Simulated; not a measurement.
**Relaxing Zr2S3**

Computed with an electronic-structure code, DFT PBE, scalar-relativistic, plane waves, PAW. Cutoff 420 eV, Γ-centred k mesh, Gaussian smearing, no spin polarisation in the final step.

The start puts Zr2S3 on the A-type sesquioxide structure type (P-3m1, No. 164), with Zr in place of La, S in place of O, at a guessed volume.

```xyz
5
Lattice="4.1094 0.0000 0.0000 -2.0547 3.5588 0.0000 0.0000 0.0000 6.3935" Properties=species:S:1:pos:R:3 pbc="T T T"
Zr    0.0000    2.3725    1.5664
Zr    2.0547    1.1863    4.8271
S     0.0000    0.0000    0.0000
S     0.0000    2.3725    4.1238
S     2.0547    1.1863    2.2697
```

Steps on the 6×6×4 mesh (5 atoms). 8 of 9 steps are shown, and the free energy counts from the last. Trial steps that were taken back and renewals of the plane-wave basis can be among the rows.

```
step  ΔF (meV/atom) V (Å³/atom) P (GPa) largest force component (eV/Å)
   1          196.6        18.70     9.00                           1.330
   2          114.6        19.91    -1.75                           0.375
   3           88.0        19.16     0.36                           0.195
   4           50.8        18.75     1.55                           0.420
   5           13.6        18.45     3.39                           0.488
   6           19.2        19.51    -3.22                           0.538
   7            1.0        18.89    -0.04                           0.045
   9            0.0        18.89     0.04                           0.009
```

A final relaxation ran on a 12×12×8 mesh. The relaxed crystal, P-3m1 (No. 164):

```
Zr S
1.0
     4.54653    0.00000    0.00000
    -2.27327    3.93741    0.00000
     0.00000    0.00000    5.28279
Zr S
2 3
Direct
  0.33333 0.66667 0.19513
  0.66667 0.33333 0.80487
  0.00000 0.00000 0.00000
  0.33333 0.66667 0.69907
  0.66667 0.33333 0.30093
```

* Volume per atom: 18.91 Å³
* Density: 4.89 g/cm³
* Energy over the elements: -1.41 eV/atom
* Gap on the 12×12×8 mesh: 0 eV (a metal)

Energies over the elements count from the elements' standard structures at the same level, with no empirical corrections.

The final run used a 12×12×8 mesh on its 5-atom cell and 0.10 eV smearing. For metals, differences of a few meV/atom aren't resolved.

A structure relaxed within its symmetry needn't be a true minimum.

Cost: 3 runs of about 4.3 core-minutes in all, on Intel Xeon Processor @ 2.50GHz (Skylake/Cascade Lake) (shared hosts).